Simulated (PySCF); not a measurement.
Compound: 1,5-naphthyridine radical anion, C8H6N2 (charge -1 and doublet state).
Numbering: `[cH:1]1[cH:2][n:3][c:4]2[cH:5][cH:6][cH:7][n:8][c:9]2[cH:10]1` (hydrogens: H11 on C1; H12 on C2; H13 on C5; H14 on C6; H15 on C7; H16 on C10)

Structure used (PBE0-D3(BJ)/def2-SVP), in Å, numbered top down from 1:
```
atom  x, y, z in Å
C1     2.472    0.021   -0.357
C2     2.130    1.125    0.410
N3     0.880    1.428    0.791
C4    -0.118    0.595    0.401
C5    -1.455    0.859    0.772
C6    -2.473   -0.019    0.354
C7    -2.132   -1.123   -0.413
N8    -0.881   -1.425   -0.795
C9     0.115   -0.593   -0.404
C10    1.453   -0.857   -0.774
H11    3.518   -0.158   -0.629
H12    2.916    1.820    0.744
H13   -1.655    1.747    1.378
H14   -3.519    0.160    0.626
H15   -2.918   -1.817   -0.747
H16    1.653   -1.744   -1.380
```

As a line formula: `c1cnc2cccnc2c1` (1,5-naphthyridine radical anion) [SMILES of the parent framework; charge -1 and doublet state].

The calculation used UKS B3LYP, IGLO-III on C N, pcH-1 on H, non-relativistic, mean-field spin-orbit, GIAO (PySCF). Whether the extra electron is bound in the gas phase wasn't checked; a finite basis holds it in any case. The geometry's basis has no diffuse functions, a weakness for an anion. The SCF solution wasn't tested for stability. No frequencies were computed at this geometry's level, so the symmetric structure isn't shown to be a minimum.

Largest spin populations (Mulliken): C5 (+0.30), C10 (+0.30), N8 (+0.19) and N3 (+0.19). Four atoms exceed +0.15. The positive populations add up to 1.21 and the negative ones to -0.21, together 2S = 1.

Task: Find Q in a(H) = Q·ρ(C) for the protons on the planar carbons that carry spin.

Result: 
```tsv
H	C	ρ(C)	a(H) (G)	a/ρ (G)
H13	C5	+0.296	-6.68	-22.6
H16	C10	+0.296	-6.68	-22.6
```

These protons share one ρ (within 0.01), so their mean ratio, Q = -22.6 G, is no test of linearity. In McConnell's picture π spin on carbon polarises the C–H bond and leaves opposite spin at the proton, which makes Q negative, as found here.

Couplings in gauss use g_iso = 2.0032.

Time: 2.5 min of wall time. Hardware: Arm Neoverse V2, one thread, no GPU, shared host.
